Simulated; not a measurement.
Antifluorite Na2Se, treated with r²SCAN0 (plane waves, PAW).

Numerical settings: plane-wave cutoff 520 eV, 6×6×6 k mesh, Fermi–Dirac smearing 0.01 eV, scalar-relativistic PAW data made under PBE.

On both sides of the equilibrium volume: at 25.120 Å³/atom the pressure is 0.74 GPa and the direct gap at Γ 4.081 eV; at 26.009 Å³/atom they are -0.23 GPa and 3.964 eV. The fitted bulk modulus is 26.9 GPa.

Question: Work out the volume deformation potential of this gap and its pressure coefficient, in two ways.

Answer: a_V = dE_g/d ln V = (3.964 − 4.081)/ln(26.009/25.120) = -3.36 eV. Since dP = −B d ln V, dE_g/dP = −a_V/B = 125 meV/GPa. Straight from the pressures: (4.081 − 3.964)/(0.74 − (-0.23)) = 121 meV/GPa. At this level and over this range the gap at Γ widens under pressure.

Spin–orbit coupling is not included.

The program is a quantum-chemistry and plane-wave code.
